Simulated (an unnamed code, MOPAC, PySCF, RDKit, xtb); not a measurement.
Dimer: C2H4 (SMILES C=C) (first 6 atoms) with CH2O (SMILES C=O); geometry from B3LYP-D3(BJ)/def2-TZVP, rigid monomers moved along the line of their centres of mass till C2···C7 is 5.84 Å.
(charge 0, multiplicity 1):
```xyz
10

C     -0.64136    -0.46970     0.31486
C      0.20910     0.54510     0.24642
H     -0.35364    -1.42339     0.74033
H     -1.65579    -0.38898    -0.05692
H     -0.07440     1.49796    -0.18426
H      1.22467     0.46002     0.61345
C      0.27236     0.03209     6.06668
O      1.16467    -0.68215     6.43137
H      0.42942     1.10353     5.83936
H     -0.76332    -0.33582     5.93883
```

```tsv
level	interaction energy (kcal/mol)	minus MP2/CBS(aug-cc-pVDZ, aug-cc-pVTZ) + ΔCCSD(T)/aug-cc-pVDZ	cost
UFF	-0.10	0.11	-
GFN-FF	-0.11	0.10	-
PM3	-0.04	0.18	-
PM6	-0.11	0.11	-
GFN1-xTB	-0.10	0.12	-
GFN2-xTB	-0.14	0.07	-
HF/STO-3G (no counterpoise)	-0.04	0.17	-
HF/3-21G (no counterpoise)	-0.16	0.05	-
HF/aug-cc-pVDZ	-0.21	0.01	-
HF/aug-cc-pVTZ	-0.20	0.01	-
r2SCAN-D4/def2-TZVPPD	-0.21	0.00	×1
B3LYP/6-31G*	-0.12	0.10	-
B3LYP/6-31G* (no counterpoise)	-0.12	0.09	-
PBE0/def2-TZVPPD	-0.16	0.05	×1
PBE0-D3(BJ)/def2-TZVPPD	-0.24	-0.03	×1
wB97X-V/def2-TZVPPD	-0.22	-0.01	×3
MP2/6-31G*	-0.15	0.06	-
MP2/CBS(aug-cc-pVDZ, aug-cc-pVTZ)	-0.22	-0.01	-
CCSD(T)/aug-cc-pVDZ	-0.21	0.01	×10
MP2/CBS(aug-cc-pVDZ, aug-cc-pVTZ) + ΔCCSD(T)/aug-cc-pVDZ	-0.21	0.00	×10
```

 The comparison column counts from a level with limits of its own.

The rows run from -0.24 (PBE0-D3(BJ)/def2-TZVPPD) to -0.04 kcal/mol (PM3). The dispersion term adds -0.07 in PBE0-D3(BJ).

Monomers are frozen at their geometry in the pair; levels with a basis set take the counterpoise correction. Rows marked so take none. RDKit's UFF carries no charges.

Cores are frozen in the correlated methods. CBS: X⁻³ extrapolation of the correlation energy, Hartree–Fock from the larger set. Rows in 3-21G, 6-31G*, STO-3G carry no dispersion term and start afresh at each structure (6-31G* with six Cartesian d functions). MP2/6-31G* freezes PySCF's default core. The state that PM3, PM6 reach isn't checked.

The values were computed with the unnamed code (Gaussian orbitals); MOPAC for PM3, PM6 (differences of heats of formation); PySCF for 3-21G rows, 6-31G* rows, STO-3G rows, the dispersion terms; RDKit for the force fields; xtb for the GFN methods. Values without a source in brackets are computed.

Costs are rough ratios of core time to PBE/def2-TZVPPD (about 6 s over the structures, on one shared machine); a dash marks a level with no comparable run of its own.

The unnamed code is a quantum-chemistry and plane-wave program.
